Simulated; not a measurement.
Reactions of `C1=COCCC1`.

Gas-phase electronic energies from the program, PBE0-D4/def2-TZVP geometries. CCSD(T)/CBS adds triple-zeta CCSD(T) − MP2 to the extrapolated MP2 energy (def2 sets, frozen cores). This one scheme is used for every species, atoms too. DFT in def2-TZVPP. No spin–orbit coupling; open shells (•) take unrestricted orbitals. Spin–orbit coupling would lower the free atoms: a little for C, O. Each species was taken in one conformer, which may not be the lowest.

```json
{"reaction": "`C1=COCCC1` → `C=C=C(C)OC`", "CCSD(T)/CBS(def2) (kcal/mol)": "?"}
{"reaction": "`C1=COCCC1` → `C#CCOCC`", "CCSD(T)/CBS(def2) (kcal/mol)": "38.1"}
{"reaction": "`C1=COCCC1` → `CC1C=COC1`", "CCSD(T)/CBS(def2) (kcal/mol)": "3.4"}
{"reaction": "`C1=COCCC1` → `C=C(C=O)CC`", "CCSD(T)/CBS(def2) (kcal/mol)": "0.1"}
{"reaction": "`C1=COCCC1` → `CC(=O)C1CC1`", "CCSD(T)/CBS(def2) (kcal/mol)": "?"}
{"reaction": "`C1=COCCC1` → `CC1=C(O)CC1`", "CCSD(T)/CBS(def2) (kcal/mol)": "?"}
{"reaction": "`C1=COCCC1` → 5 C• + 8 H• + O•", "CCSD(T)/CBS(def2) (kcal/mol)": "1417.9"}
{"reaction": "`C1=COCCC1` → `CC1=CCCO1`", "CCSD(T)/CBS(def2) (kcal/mol)": "-0.7"}
{"reaction": "`C1=COCCC1` → `C=CCC1CO1`", "CCSD(T)/CBS(def2) (kcal/mol)": "28.1"}
```

Question: Fill in the missing values. (An estimate is asked.)

Answer: The calculation gave: `C1=COCCC1` → `C=C=C(C)OC`: +38.3 kcal/mol; `C1=COCCC1` → `CC(=O)C1CC1`: +1.7 kcal/mol; `C1=COCCC1` → `CC1=C(O)CC1`: +14.1 kcal/mol.

Largest T1 diagnostic: 0.013, for `C=C(C=O)CC`.

Wall-clock times of runs on species here (14 atoms): PBE0-D4/def2-TZVPP single point (9 runs), 2.5 to 4 s each; PBE0-D4/def2-TZVP relaxation (9 runs), 22 to 54 s each; PBE0-D4/def2-TZVP vibrational analysis (5 runs), 3.2 to 4.5 min each; CCSD(T)/def2-TZVPP single point (9 runs), 7.4 to 19 min each. They ran on 4 threads of various Arm Neoverse and Intel Xeon processors (where recorded). Some hosts were shared with other jobs. The program was a development build.
